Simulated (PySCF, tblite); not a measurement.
# C4H11N: protonation, NMR shifts, part 3 of 4

tblite 0.8.0 and PySCF 2.14.0. Atoms count from 0. Earlier steps stand in the parts before.

## (13) Single point (C₄H₁₂N+): wB97X-D3(BJ)/def2-TZVP in chloroform

Geometry: PBE0-D3(BJ)/def2-SVP.

The job: settings as JSON, then the geometry in Å.

```
{"job": {"kind": "sp", "xc": "wB97X", "basis": "def2-TZVP", "d3": "d3bj", "grid": 2, "solvent": "chloroform"}, "charge": 1, "multiplicity": 1}
C      2.014380    -0.265224    -0.071051
C      0.676730    -0.130942    -0.758287
N     -0.496239    -0.258743     0.178337
C     -1.778147    -0.354214    -0.569343
C     -0.544340     0.818025     1.202611
H      2.101705    -1.213019     0.483271
H      2.238983     0.570277     0.605942
H      2.798007    -0.272078    -0.841684
H      0.561471     0.840760    -1.261471
H      0.541286    -0.916959    -1.514884
H     -2.603892    -0.484224     0.140707
H     -1.734757    -1.209020    -1.255115
H     -1.921261     0.572207    -1.139734
H     -1.406119     0.648686     1.859452
H      0.378133     0.807306     1.792994
H     -0.650363     1.783299     0.691051
H     -0.370288    -1.146052     0.681429
```

The log of the run:

```text
final grid: 120288 points
cycle   1  E = -214.4378509063  dE = -6.828e-04  |g| = 1.494e-02  |ddm| = 1.348e-01
cycle   2  E = -214.4378941172  dE = -4.321e-05  |g| = 1.178e-02  |ddm| = 3.294e-02
cycle   3  E = -214.4379226919  dE = -2.857e-05  |g| = 2.090e-03  |ddm| = 7.546e-03
cycle   4  E = -214.4379242553  dE = -1.563e-06  |g| = 7.111e-04  |ddm| = 5.026e-03
cycle   5  E = -214.4379244385  dE = -1.832e-07  |g| = 1.952e-04  |ddm| = 1.807e-03
cycle   6  E = -214.4379244500  dE = -1.142e-08  |g| = 3.022e-05  |ddm| = 3.110e-04
cycle   7  E = -214.4379244504  dE = -4.795e-10  |g| = 1.075e-05  |ddm| = 1.162e-04
converged SCF energy = -214.4379244504
```

Run time: 11 s. Hardware: 1 thread of Arm Neoverse V2, shared host; peak memory 0.89 GiB.

## (14) Protonation: wB97X-D3(BJ)/def2-TZVP

This step combines the energies above: geometries from PBE0-D3(BJ)/def2-SVP, zero-point and thermal terms from PBE0-D3(BJ)/def2-SVP.

The job: settings as JSON, then the geometry in Å.

```
{"job": {"kind": "pa", "geom": {"xc": "PBE0", "basis": "def2-SVP", "d3": "d3bj", "grid": 1}, "hess": 1, "level": {"xc": "wB97X", "basis": "def2-TZVP", "d3": "d3bj", "solvents": ["chloroform"]}}, "charge": 0, "multiplicity": 1}
C      1.581330    -0.807234     0.077138
C      0.815193     0.225650    -0.748959
N     -0.538794     0.523157    -0.333974
C     -1.468800    -0.562371    -0.486031
C     -0.647456     1.192008     0.933685
H      1.082189    -1.788718     0.070445
H      1.689613    -0.493285     1.127018
H      2.593844    -0.949441    -0.330648
H      1.378634     1.175141    -0.754067
H      0.776359    -0.108769    -1.800535
H     -1.327734    -1.397141     0.237663
H     -1.391935    -0.985334    -1.500283
H     -2.499573    -0.194188    -0.356380
H     -0.414067     0.552674     1.815320
H      0.032134     2.058517     0.962188
H     -1.673786     1.569367     1.071926
```

Output (the driver's rows laid out field by field):

```text
protonation site by site, wB97X-D3(BJ)/def2-TZVP // PBE0-D3(BJ)/def2-SVP

row 1
  formula                 C4H12N
  charge                  1
  multiplicity            1
  smiles                  CC[NH+](C)C
  kept                    yes
  pieces                  1
  point_group             C1
  atom                    2
  element                 N
  electronic              1008.64
  enthalpy                973.07
  free_energy             941.02
  solution                chloroform 1131.68
  share_gas               1.0
  share_solution          chloroform 1.0
```

Wall time 11 min (1 thread of Arm Neoverse V2, shared host); peak memory 0.89 GiB.

Energy given off on adding a proton (kJ/mol, gas phase, 298 K for the thermal columns):

```
site      product  electronic  enthalpy  free energy
  N2  CC[NH+](C)C      1008.6     973.1        941.0
```

Free energies in a continuum (kJ/mol, same sign; the bare proton is left unsolvated, so these are no solution acidities or basicities): chloroform: N2 1131.7.

## (15) NMR shifts: GIAO PBE0/pcSseg-1

The job, as its differences from that of step 14:

```diff
@@ -1,2 +1,2 @@
-{"job": {"kind": "pa", "geom": {"xc": "PBE0", "basis": "def2-SVP", "d3": "d3bj", "grid": 1}, "hess": 1, "level": {"xc": "wB97X", "basis": "def2-TZVP", "d3": "d3bj", "solvents": ["chloroform"]}}, "charge": 0, "multiplicity": 1}
+{"job": {"kind": "nmr", "xc": "PBE0", "basis": "pcSseg-1", "pop": false}, "charge": 0, "multiplicity": 1}
 C      1.581330    -0.807234     0.077138
```

With the program's defaults for keys left out, this is: GIAO PBE0/pcSseg-1 NMR shielding, non-relativistic, gas phase.

The log of the run:

```text
coarse grid: 12232 points
cycle   1  E = -213.4295984295  dE =  2.696e-01  |g| = 3.463e-01  |ddm| = 3.213e+00
cycle   2  E = -213.4253074585  dE =  4.291e-03  |g| = 3.815e-01  |ddm| = 7.700e-01
cycle   3  E = -213.4629416231  dE = -3.763e-02  |g| = 4.754e-02  |ddm| = 4.144e-01
cycle   4  E = -213.4632925265  dE = -3.509e-04  |g| = 2.144e-02  |ddm| = 4.841e-02
cycle   5  E = -213.4633805783  dE = -8.805e-05  |g| = 5.326e-03  |ddm| = 2.025e-02
cycle   6  E = -213.4633863031  dE = -5.725e-06  |g| = 7.417e-04  |ddm| = 5.240e-03
final grid: 114920 points
cycle   7  E = -213.4920663252  dE = -2.826e-05  |g| = 8.298e-03  |ddm| = 2.343e-02
cycle   8  E = -213.4920598665  dE =  6.459e-06  |g| = 9.734e-03  |ddm| = 1.622e-02
cycle   9  E = -213.4920843354  dE = -2.447e-05  |g| = 6.609e-04  |ddm| = 9.037e-03
cycle  10  E = -213.4920844158  dE = -8.039e-08  |g| = 2.113e-04  |ddm| = 6.514e-04
cycle  11  E = -213.4920844243  dE = -8.471e-09  |g| = 3.443e-05  |ddm| = 1.771e-04
cycle  12  E = -213.4920844245  dE = -2.234e-10  |g| = 1.242e-05  |ddm| = 4.351e-05
converged SCF energy = -213.4920844245

GIAO shielding tensors (ppm)
atom      isotropic    diamagn.    paramagn.     s11        s22        s33       span
  0 C      179.864     249.323     -69.459    175.582    177.724    186.286     10.703
  1 C      131.170     244.825    -113.655    110.963    114.257    168.290     57.327
  2 N      238.284     322.993     -84.709    190.000    260.981    263.872     73.872
  3 C      142.844     246.735    -103.892    117.827    126.177    184.526     66.699
  4 C      142.788     246.735    -103.946    117.657    126.141    184.567     66.910
  5 H       30.241      30.692      -0.451     25.210     29.885     35.628     10.419
  6 H       30.240      30.693      -0.453     25.207     29.881     35.632     10.425
  7 H       31.001      29.009       1.992     27.104     27.867     38.032     10.928
  8 H       28.577      30.913      -2.335     23.231     28.427     34.074     10.843
  9 H       28.571      30.901      -2.331     23.211     28.422     34.079     10.868
 10 H       29.025      30.693      -1.668     24.659     27.781     34.635      9.976
 11 H       29.113      30.194      -1.081     25.319     26.314     35.706     10.387
 12 H       29.021      29.689      -0.668     24.907     26.542     35.614     10.707
 13 H       29.021      30.691      -1.670     24.655     27.774     34.634      9.979
 14 H       29.112      30.193      -1.081     25.314     26.320     35.703     10.390
 15 H       29.021      29.690      -0.669     24.910     26.539     35.613     10.704
```

Run time: 8.5 s. Hardware: 1 thread of Arm Neoverse V2, shared host; peak memory 0.67 GiB.

The references, computed at this level on geometries of the same kind, shield at (ppm): $^{1}$H TMS 31.27, $^{13}$C TMS 184.4, $^{15}$N NH3 265.7. Their shielding less the atom's gives the shift. The references are single molecules in the gas phase, so shifts against H2O, NH3, PH3, H3PO4 or CFCl3 are not on the usual liquid scales and can be off by tens of ppm. Atoms listed in one row are averaged.

```
                       atoms                              environment  σ (ppm)  δ (ppm)  δ scaled to CDCl3
                          C1                      sp3 CH2 bonded to N    131.2     53.2               51.2
                      C3, C4                methyl carbon bonded to N    142.8     41.6               39.9
                          C0                            methyl carbon    179.9      4.5                3.9
                      H8, H9       hydrogen on an sp3 CH2 bonded to N    28.57     2.69               2.77
H10, H11, H12, H13, H14, H15  hydrogen on a methyl carbon bonded to N    29.05     2.21               2.32
                  H5, H6, H7              hydrogen on a methyl carbon    30.49     0.77               0.95
                          N2                           amine nitrogen    238.3     27.4                  –
```

The scaled column applies a straight-line fit of computed shieldings to shifts measured in CDCl3 (root-mean-square error 0.21 ppm for H, 2.0 ppm for C).

## (16) NMR shifts (C₄H₁₂N+): GIAO PBE0/pcSseg-1

The job: settings as JSON, then the geometry in Å.

```
{"job": {"kind": "nmr", "xc": "PBE0", "basis": "pcSseg-1", "pop": false}, "charge": 1, "multiplicity": 1}
C      2.014380    -0.265224    -0.071051
C      0.676730    -0.130942    -0.758287
N     -0.496239    -0.258743     0.178337
C     -1.778147    -0.354214    -0.569343
C     -0.544340     0.818025     1.202611
H      2.101705    -1.213019     0.483271
H      2.238983     0.570277     0.605942
H      2.798007    -0.272078    -0.841684
H      0.561471     0.840760    -1.261471
H      0.541286    -0.916959    -1.514884
H     -2.603892    -0.484224     0.140707
H     -1.734757    -1.209020    -1.255115
H     -1.921261     0.572207    -1.139734
H     -1.406119     0.648686     1.859452
H      0.378133     0.807306     1.792994
H     -0.650363     1.783299     0.691051
H     -0.370288    -1.146052     0.681429
```

With the program's defaults for keys left out, this is: GIAO PBE0/pcSseg-1 NMR shielding, non-relativistic, gas phase.

The log of the run:

```text
coarse grid: 12848 points
cycle   1  E = -213.8025123471  dE =  5.064e-01  |g| = 4.049e-01  |ddm| = 3.212e+00
cycle   2  E = -213.7836418832  dE =  1.887e-02  |g| = 5.357e-01  |ddm| = 7.226e-01
cycle   3  E = -213.8416297640  dE = -5.799e-02  |g| = 4.427e-02  |ddm| = 3.217e-01
cycle   4  E = -213.8419440584  dE = -3.143e-04  |g| = 2.042e-02  |ddm| = 4.168e-02
cycle   5  E = -213.8420368128  dE = -9.275e-05  |g| = 3.850e-03  |ddm| = 1.502e-02
cycle   6  E = -213.8420402866  dE = -3.474e-06  |g| = 6.190e-04  |ddm| = 3.691e-03
final grid: 120288 points
cycle   7  E = -213.8701768247  dE = -4.083e-05  |g| = 8.346e-03  |ddm| = 2.409e-02
cycle   8  E = -213.8701750126  dE =  1.812e-06  |g| = 8.806e-03  |ddm| = 1.203e-02
cycle   9  E = -213.8701946463  dE = -1.963e-05  |g| = 4.271e-04  |ddm| = 6.296e-03
cycle  10  E = -213.8701946772  dE = -3.096e-08  |g| = 2.152e-04  |ddm| = 4.338e-04
cycle  11  E = -213.8701946863  dE = -9.041e-09  |g| = 4.121e-05  |ddm| = 1.313e-04
cycle  12  E = -213.8701946866  dE = -2.814e-10  |g| = 1.487e-05  |ddm| = 3.191e-05
converged SCF energy = -213.8701946866

GIAO shielding tensors (ppm)
atom      isotropic    diamagn.    paramagn.     s11        s22        s33       span
  0 C      172.067     248.011     -75.944    159.287    171.664    185.250     25.963
  1 C      125.760     252.217    -126.456     91.363    115.780    170.138     78.775
  2 N      189.445     325.344    -135.900    171.688    192.644    204.002     32.315
  3 C      136.782     248.654    -111.871    103.936    120.503    185.907     81.971
  4 C      142.015     250.597    -108.582    117.586    123.917    184.541     66.955
  5 H       29.989      29.337       0.652     25.656     27.650     36.661     11.005
  6 H       29.515      29.536      -0.020     24.783     28.499     35.264     10.480
  7 H       29.203      26.851       2.352     24.581     25.900     37.128     12.547
  8 H       28.393      32.380      -3.987     24.084     28.332     32.764      8.680
  9 H       28.040      32.022      -3.983     22.491     28.519     33.109     10.618
 10 H       28.130      28.444      -0.314     23.743     25.677     34.971     11.227
 11 H       28.131      29.009      -0.878     23.784     25.794     34.816     11.032
 12 H       28.306      29.400      -1.094     25.001     25.930     33.988      8.987
 13 H       28.254      29.349      -1.095     23.968     25.876     34.919     10.951
 14 H       27.844      30.615      -2.770     22.560     27.332     33.641     11.081
 15 H       28.730      30.444      -1.715     25.477     26.043     34.669      9.191
 16 H       27.831      34.901      -7.069     22.747     24.217     36.529     13.782
```

Wall time 9.5 s (1 thread of Arm Neoverse V2, shared host); peak memory 0.75 GiB.

The references, computed at this level on geometries of the same kind, shield at (ppm): $^{1}$H TMS 31.27, $^{13}$C TMS 184.4, $^{15}$N NH3 265.7. Their shielding less the atom's gives the shift. The references are single molecules in the gas phase, so shifts against H2O, NH3, PH3, H3PO4 or CFCl3 are not on the usual liquid scales and can be off by tens of ppm. Atoms listed in one row are averaged.

```
                       atoms                           environment  σ (ppm)  δ (ppm)
                          C1            carbon bonded to C, N, 2 H    125.8     58.6
                      C3, C4               carbon bonded to N, 3 H    139.4     45.0
                          C0               carbon bonded to C, 3 H    172.1     12.3
                         H16  hydrogen on a nitrogen bonded to 3 C    27.83     3.44
                      H8, H9   hydrogen on a carbon bonded to C, N    28.22     3.05
H10, H11, H12, H13, H14, H15      hydrogen on a carbon bonded to N    28.23     3.03
                  H5, H6, H7      hydrogen on a carbon bonded to C    29.57     1.70
                          N2             nitrogen bonded to 3 C, H    189.4     76.2
```

## (17) Spectra of the species

The job: settings as JSON, then the geometry in Å.

```
{"job": {"kind": "pa", "geom": {"xc": "PBE0", "basis": "def2-SVP", "d3": "d3bj", "grid": 1}, "hess": 1, "level": {"xc": "wB97X", "basis": "def2-TZVP", "d3": "d3bj", "solvents": ["chloroform"]}, "spectra": true}, "charge": 0, "multiplicity": 1}
C      1.581330    -0.807234     0.077138
C      0.815193     0.225650    -0.748959
N     -0.538794     0.523157    -0.333974
C     -1.468800    -0.562371    -0.486031
C     -0.647456     1.192008     0.933685
H      1.082189    -1.788718     0.070445
H      1.689613    -0.493285     1.127018
H      2.593844    -0.949441    -0.330648
H      1.378634     1.175141    -0.754067
H      0.776359    -0.108769    -1.800535
H     -1.327734    -1.397141     0.237663
H     -1.391935    -0.985334    -1.500283
H     -2.499573    -0.194188    -0.356380
H     -0.414067     0.552674     1.815320
H      0.032134     2.058517     0.962188
H     -1.673786     1.569367     1.071926
```

The log of the run:

```text
nmr CCN(C)C +0: GIAO PBE0/pcSseg-1 NMR shielding, non-relativistic, gas phase
nmr CC[NH+](C)C +1: GIAO PBE0/pcSseg-1 NMR shielding, non-relativistic, gas phase
```

It took 18 s on 1 thread of Arm Neoverse V2, shared host; peak memory 0.75 GiB.

This step only lists the spectra that were run on the species above.

## (18) Single point (C4H11N): PBE/def2-SVPD

Geometry: PBE0-D3(BJ)/def2-SVP.

The job, as its differences from that of step 17:

```diff
@@ -1,2 +1,2 @@
-{"job": {"kind": "pa", "geom": {"xc": "PBE0", "basis": "def2-SVP", "d3": "d3bj", "grid": 1}, "hess": 1, "level": {"xc": "wB97X", "basis": "def2-TZVP", "d3": "d3bj", "solvents": ["chloroform"]}, "spectra": true}, "charge": 0, "multiplicity": 1}
+{"job": {"kind": "sp", "xc": "PBE", "basis": "def2-SVPD", "grid": 1}, "charge": 0, "multiplicity": 1}
 C      1.581330    -0.807234     0.077138
```

The log of the run:

```text
final grid: 53032 points
cycle   1  E = -213.2670442596  dE =  1.093e-01  |g| = 5.006e-01  |ddm| = 5.401e+00
cycle   2  E = -213.1510280029  dE =  1.160e-01  |g| = 8.241e-01  |ddm| = 2.386e+00
cycle   3  E = -213.3396774290  dE = -1.886e-01  |g| = 1.153e-01  |ddm| = 1.541e+00
cycle   4  E = -213.3422373425  dE = -2.560e-03  |g| = 4.326e-02  |ddm| = 2.122e-01
cycle   5  E = -213.3426099543  dE = -3.726e-04  |g| = 9.170e-03  |ddm| = 9.804e-02
cycle   6  E = -213.3426281251  dE = -1.817e-05  |g| = 2.577e-03  |ddm| = 2.857e-02
cycle   7  E = -213.3426298096  dE = -1.685e-06  |g| = 6.340e-04  |ddm| = 4.479e-03
cycle   8  E = -213.3426299087  dE = -9.904e-08  |g| = 1.217e-04  |ddm| = 1.177e-03
cycle   9  E = -213.3426299130  dE = -4.288e-09  |g| = 1.505e-05  |ddm| = 2.678e-04
converged SCF energy = -213.3426299130
```

It took 8.1 s on 1 thread of Arm Neoverse V2, shared host; peak memory 0.47 GiB.

## (19) Single point (C4H12N+): PBE/def2-SVPD

Geometry: PBE0-D3(BJ)/def2-SVP.

The job: settings as JSON, then the geometry in Å.

```
{"job": {"kind": "sp", "xc": "PBE", "basis": "def2-SVPD", "grid": 1}, "charge": 1, "multiplicity": 1}
C      2.014380    -0.265224    -0.071051
C      0.676730    -0.130942    -0.758287
N     -0.496239    -0.258743     0.178337
C     -1.778147    -0.354214    -0.569343
C     -0.544340     0.818025     1.202611
H      2.101705    -1.213019     0.483271
H      2.238983     0.570277     0.605942
H      2.798007    -0.272078    -0.841684
H      0.561471     0.840760    -1.261471
H      0.541286    -0.916959    -1.514884
H     -2.603892    -0.484224     0.140707
H     -1.734757    -1.209020    -1.255115
H     -1.921261     0.572207    -1.139734
H     -1.406119     0.648686     1.859452
H      0.378133     0.807306     1.792994
H     -0.650363     1.783299     0.691051
H     -0.370288    -1.146052     0.681429
```

The log of the run:

```text
final grid: 55504 points
cycle   1  E = -213.6603797500  dE =  3.046e-01  |g| = 4.749e-01  |ddm| = 6.273e+00
cycle   2  E = -213.5843026403  dE =  7.608e-02  |g| = 7.577e-01  |ddm| = 1.625e+00
cycle   3  E = -213.7158311665  dE = -1.315e-01  |g| = 9.745e-02  |ddm| = 8.735e-01
cycle   4  E = -213.7175855678  dE = -1.754e-03  |g| = 3.446e-02  |ddm| = 1.938e-01
cycle   5  E = -213.7178653213  dE = -2.798e-04  |g| = 6.281e-03  |ddm| = 5.675e-02
cycle   6  E = -213.7178752263  dE = -9.905e-06  |g| = 1.678e-03  |ddm| = 1.362e-02
cycle   7  E = -213.7178759210  dE = -6.947e-07  |g| = 3.700e-04  |ddm| = 2.691e-03
cycle   8  E = -213.7178759534  dE = -3.237e-08  |g| = 8.173e-05  |ddm| = 6.254e-04
cycle   9  E = -213.7178759552  dE = -1.876e-09  |g| = 1.661e-05  |ddm| = 1.908e-04
converged SCF energy = -213.7178759552
```

It took 9 s on 1 thread of Arm Neoverse V2, shared host; peak memory 0.49 GiB.

(Part 3 of 4 ends here.)
